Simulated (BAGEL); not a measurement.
# C2H5B+ (SMILES B[CH+][CH2]) at UHF/STO-3G (density fitting with qzvpp-jkfit)

What is the vertical doublet–quartet gap of C2H5B+ at UHF/STO-3G (density fitting with qzvpp-jkfit)? 

Program for the calculation: BAGEL 1.2.2.

1 further run of the same task is left out (it didn't finish). Runs told in other sessions of the task aren't counted.

## 1. Starting point

C2H5B+ has 8 atoms, charge +1, and is taken as a doublet. SMILES: `B[CH+][CH2]`. The shape is that of a GFN2-xTB optimisation. This is one conformer, not always the lowest.

Bond lengths: B1–C2 1.512 Å, C2–C3 1.337 Å, B1–H4 1.176 Å, B1–H5 1.167 Å, C2–H6 1.102 Å, C3–H7 1.085 Å, C3–H8 1.087 Å. Angles: B1–C2–C3 135.1°, B1–C2–H6 106.7°, C3–C2–H6 118.1°, C2–B1–H4 115.3°, C2–B1–H5 127.0°, C2–C3–H7 122.9°, C2–C3–H8 122.6°, H4–B1–H5 117.6°, H7–C3–H8 114.4°.

## 2. A single-point energy at UHF/STO-3G (density fitting with qzvpp-jkfit)

Input file hf.json:

```json
{ "bagel" : [

{
  "title" : "molecule",
  "basis" : "sto-3g",
  "df_basis" : "qzvpp-jkfit",
  "angstrom" : true,
  "geometry" : [
    { "atom" : "B", "xyz" : [   -0.894150,    0.775980,   -0.610660 ] },
    { "atom" : "C", "xyz" : [    0.137510,    0.177030,    0.318180 ] },
    { "atom" : "C", "xyz" : [    0.827730,   -0.967230,    0.355970 ] },
    { "atom" : "H", "xyz" : [   -1.996510,    0.402290,   -0.443950 ] },
    { "atom" : "H", "xyz" : [   -0.718060,    1.598940,   -1.419310 ] },
    { "atom" : "H", "xyz" : [    0.365890,    0.945590,    1.074650 ] },
    { "atom" : "H", "xyz" : [    0.469990,   -1.887060,   -0.094730 ] },
    { "atom" : "H", "xyz" : [    1.807600,   -1.045530,    0.819850 ] }
  ]
},
{
  "title" : "uhf",
  "charge" : 1,
  "nopen" : 1
},
{
  "title" : "print",
  "file" : "orbitals.molden",
  "orbitals" : true
}

]}
```

Started as:

```console
BAGEL_NUM_THREADS=1 BAGEL hf.json > hf.out
```

Log:

```text
* using 1 threads per process

  ===============================================================
  ===============================================================

  *** Geometry ***

  { "atom" : "B", "xyz" : [     -1.689699,      1.466390,     -1.153980 ] },
  { "atom" : "C", "xyz" : [      0.259856,      0.334538,      0.601273 ] },
  { "atom" : "C", "xyz" : [      1.564183,     -1.827800,      0.672686 ] },
  { "atom" : "H", "xyz" : [     -3.772857,      0.760218,     -0.838944 ] },
  { "atom" : "H", "xyz" : [     -1.356937,      3.021559,     -2.682107 ] },
  { "atom" : "H", "xyz" : [      0.691432,      1.786906,      2.030794 ] },
  { "atom" : "H", "xyz" : [      0.888152,     -3.566027,     -0.179014 ] },
  { "atom" : "H", "xyz" : [      3.415869,     -1.975765,      1.549292 ] },

  Number of auxiliary basis functions:      315

  Since a DF basis is specified, we compute 2- and 3-index integrals:
    o Being stored without compression. Storage requirement is 0.001 GB

  Number of basis functions:       20
  Number of electrons      :       22

    * METHOD: MOLECULE                             0.05

  *** Open-shell HF ***

  === Nuclear Repulsion ===
    57.8489036464

      * DIIS with orbital gradients will be used.

  === UHF iteration (sto-3g) ===
      0       -101.67488781          0.03871952           0.00
      1       -101.74204522          0.00845308           0.00
      2       -101.74684598          0.00329689           0.01
      3       -101.74797827          0.00156278           0.01
      4       -101.74840371          0.00093869           0.01
      5       -101.74862016          0.00038524           0.01
      6       -101.74866580          0.00018681           0.01
      7       -101.74867680          0.00007572           0.00
      8       -101.74867892          0.00003010           0.01
      9       -101.74867921          0.00001226           0.01
     10       -101.74867925          0.00000569           0.01
     11       -101.74867926          0.00000306           0.01
     12       -101.74867926          0.00000109           0.01
     13       -101.74867926          0.00000057           0.01
     14       -101.74867926          0.00000032           0.01
     15       -101.74867926          0.00000012           0.01
     16       -101.74867926          0.00000003           0.01
     17       -101.74867926          0.00000001           0.01
     18       -101.74867926          0.00000001           0.01
    * SCF iteration converged.

    * S^2 (UHF) is 0.7634

    * Permanent dipole moment:
           (   -0.433352,     0.223798,    -0.354214) a.u.

    * METHOD: UHF                                  0.15

    * METHOD: PRINT                                0.00

  ===============================================================
```

It took 0.43 s on 1 thread of Arm Neoverse V2, shared host.

## 3. The quartet, same level

Input file input.json:

```json
{ "bagel" : [

{
  "title" : "molecule",
  "basis" : "sto-3g",
  "df_basis" : "qzvpp-jkfit",
  "angstrom" : "true",
  "geometry" : [
    { "atom" : "B", "xyz" : [      -0.894150,       0.775980,      -0.610660 ] },
    { "atom" : "C", "xyz" : [       0.137510,       0.177030,       0.318180 ] },
    { "atom" : "C", "xyz" : [       0.827730,      -0.967230,       0.355970 ] },
    { "atom" : "H", "xyz" : [      -1.996510,       0.402290,      -0.443950 ] },
    { "atom" : "H", "xyz" : [      -0.718060,       1.598940,      -1.419310 ] },
    { "atom" : "H", "xyz" : [       0.365890,       0.945590,       1.074650 ] },
    { "atom" : "H", "xyz" : [       0.469990,      -1.887060,      -0.094730 ] },
    { "atom" : "H", "xyz" : [       1.807600,      -1.045530,       0.819850 ] }
  ]
},

{ "title" : "uhf", "charge" : 1, "nopen" : 3 },

{ "title" : "print", "file" : "orbitals.molden", "orbitals" : "true" }

]}
```

Started as:

```console
BAGEL_NUM_THREADS=1 BAGEL input.json > input.out
```

Log:

```text
* using 1 threads per process

  ===============================================================
  ===============================================================

  *** Geometry ***

  { "atom" : "B", "xyz" : [     -1.689699,      1.466390,     -1.153980 ] },
  { "atom" : "C", "xyz" : [      0.259856,      0.334538,      0.601273 ] },
  { "atom" : "C", "xyz" : [      1.564183,     -1.827800,      0.672686 ] },
  { "atom" : "H", "xyz" : [     -3.772857,      0.760218,     -0.838944 ] },
  { "atom" : "H", "xyz" : [     -1.356937,      3.021559,     -2.682107 ] },
  { "atom" : "H", "xyz" : [      0.691432,      1.786906,      2.030794 ] },
  { "atom" : "H", "xyz" : [      0.888152,     -3.566027,     -0.179014 ] },
  { "atom" : "H", "xyz" : [      3.415869,     -1.975765,      1.549292 ] },

  Number of auxiliary basis functions:      315

  Since a DF basis is specified, we compute 2- and 3-index integrals:
    o Being stored without compression. Storage requirement is 0.001 GB

  Number of basis functions:       20
  Number of electrons      :       22

    * METHOD: MOLECULE                             0.05

  *** Open-shell HF ***

  === Nuclear Repulsion ===
    57.8489036464

      * DIIS with orbital gradients will be used.

  === UHF iteration (sto-3g) ===
      0       -101.36558946          0.04304497           0.00
      1       -101.45127449          0.02164483           0.01
      2       -101.47328809          0.00808221           0.01
      3       -101.48396823          0.00709611           0.01
      4       -101.49659524          0.00595267           0.01
      5       -101.51064799          0.00321633           0.01
      6       -101.51466743          0.00153786           0.00
      7       -101.51462896          0.00130763           0.00
      8       -101.51489803          0.00049155           0.00
      9       -101.51493760          0.00046361           0.00
     10       -101.51496934          0.00017241           0.00
     11       -101.51497661          0.00007692           0.00
     12       -101.51497831          0.00002069           0.00
     13       -101.51497842          0.00001000           0.00
     14       -101.51497846          0.00000559           0.01
     15       -101.51497847          0.00000303           0.00
     16       -101.51497847          0.00000215           0.00
     17       -101.51497847          0.00000107           0.00
     18       -101.51497847          0.00000058           0.00
     19       -101.51497847          0.00000016           0.01
     20       -101.51497847          0.00000007           0.01
     21       -101.51497847          0.00000003           0.00
     22       -101.51497847          0.00000002           0.01
     23       -101.51497847          0.00000001           0.00
    * SCF iteration converged.

    * S^2 (UHF) is 3.7639

    * Permanent dipole moment:
           (    0.280848,    -0.576723,    -0.028214) a.u.

    * METHOD: UHF                                  0.15

    * METHOD: PRINT                                0.00

  ===============================================================
```

It took 0.44 s on 1 thread of Arm Neoverse V2, shared host.

## 4. Results

Level: UHF/STO-3G (density fitting with qzvpp-jkfit).

| quantity | value |
| --- | --- |
| doublet: total energy | -101.74868 Eh |
| doublet: ⟨S²⟩ | 0.763 |
| quartet: total energy | -101.51498 Eh |
| quartet: ⟨S²⟩ | 3.764 |
| vertical energy of the quartet above the doublet | 6.359 eV |

At this shape the quartet lies 6.36 eV (147 kcal/mol) above the doublet. In a minimal basis such a difference can be off by several eV, whatever the method.
